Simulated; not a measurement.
Process, species as SMILES: N[CH2-] → C[NH-]

Wanted: isomerisation energy (electronic), in kcal/mol. Set-up: 6-311+G** with 5d; spin-orbit terms left out; non-relativistic; no dispersion term unless named; frozen cores in correlated levels. CBS marks a two-point X^-3 extrapolation of the correlation energy; Hartree-Fock from the larger set. [CCSD(T)-MP2]/basis is that difference in the basis named. Ab initio and DFT rows: single points at B3LYP-D3(BJ) geometries.

```csv
species,coefficient,"E at B3LYP/6-311+G**, Eh","E at PBE/def2-TZVPD, Eh"
[CH2-]N,-1,-95.21383,-95.08947
C[NH-],+1,-95.23748,-95.11581
```

Coupled cluster is a level with limits of its own, used here on species with T1 under 0.025 (0.045 for open shells) and stable references: RI-MP2/CBS(aug-cc-pVTZ,aug-cc-pVQZ)+[CCSD(T)-MP2]/aug-cc-pVTZ. Value to compare with, RI-MP2/CBS(aug-cc-pVTZ,aug-cc-pVQZ)+[CCSD(T)-MP2]/aug-cc-pVTZ: -14.4 kcal/mol. 1 Eh = 627.5095 kcal/mol.

### Question
Compute it at each level from the table, and compare with RI-MP2/CBS(aug-cc-pVTZ,aug-cc-pVQZ)+[CCSD(T)-MP2]/aug-cc-pVTZ.

### Answer

- B3LYP/6-311+G**: the sum of coefficient times E is -0.02365 Eh, or -14.84 kcal/mol. Result: -14.8 kcal/mol. Its difference against RI-MP2/CBS(aug-cc-pVTZ,aug-cc-pVQZ)+[CCSD(T)-MP2]/aug-cc-pVTZ is -0.4 kcal/mol.
- PBE/def2-TZVPD: the sum of coefficient times E is -0.02634 Eh, or -16.53 kcal/mol. Result: -16.5 kcal/mol. Its difference against RI-MP2/CBS(aug-cc-pVTZ,aug-cc-pVQZ)+[CCSD(T)-MP2]/aug-cc-pVTZ is -2.1 kcal/mol.
